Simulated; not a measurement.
Born–Oppenheimer molecular dynamics of FH3Si + H3N (9 atoms, charge 0, multiplicity 1). It starts from a relaxed structure.

Computed with an electronic-structure code, RKS PBE-D4/STO-3G.

```
ensemble        : NVT, Nosé–Hoover chain
time step       : 0.25 fs
steps asked     : 600
set temperature : 700 K
thermostat      : time constant 1 fs, chain length 1
seed            : 71251
```

First frame:

```xyz
9
Properties=species:S:1:pos:R:3
N 0.371 0.040 -1.897
H -0.089 -0.347 -0.980
H -0.495 0.104 -2.527
H 0.792 -0.865 -2.290
Si -0.093 0.251 1.571
F -0.664 -0.782 0.377
H -0.523 1.615 1.281
H 1.364 0.176 1.624
H -0.663 -0.192 2.840
```

Problem. What does the run give?

Solution. The run went to its last step.

```
steps done                                               : 600
time covered                                             : 150 fs
mean temperature over the second half                    : 700 K
spread of the potential energy over the second half      : 17.5 meV per atom
mean potential energy of the second half above the start : 80.0 meV per atom
```

The conserved energy stayed within 0.24 meV per atom of its start (net change 0.14 meV per atom), so the integration is sound. A run of 0.15 ps of so small a system gives no equilibrium averages. Limits of this set-up: minimal basis.

Problem. What happens to the structure?

Solution. The same pairs are bonded in the first frame and the last. Pairs count as bonded within 1.25 times the sum of covalent radii (0.12 Å more for H–H). Another seed would give other details.

Problem. How do temperature and energy run in time?

Solution. 
```csv
time (fs),T (K),potential energy less start (eV),conserved less start (meV/atom)
0.0,700,0.000,0.00
7.5,789,0.415,0.07
15.0,489,0.706,0.10
22.5,512,0.829,0.15
30.0,749,0.701,0.09
37.5,978,0.513,0.05
45.0,848,0.425,0.08
52.5,523,0.640,0.14
60.0,563,0.770,0.18
67.5,729,0.627,0.10
75.0,899,0.641,0.08
82.5,810,0.769,0.08
90.0,593,0.927,0.17
97.5,489,0.700,0.13
105.0,562,0.455,0.04
112.5,840,0.358,0.06
120.0,730,0.658,0.08
127.5,620,0.889,0.15
135.0,682,0.981,0.24
142.5,678,0.810,0.18
150.0,827,0.667,0.14
```

Run time: 10 min on 1 CPU thread of a shared host.
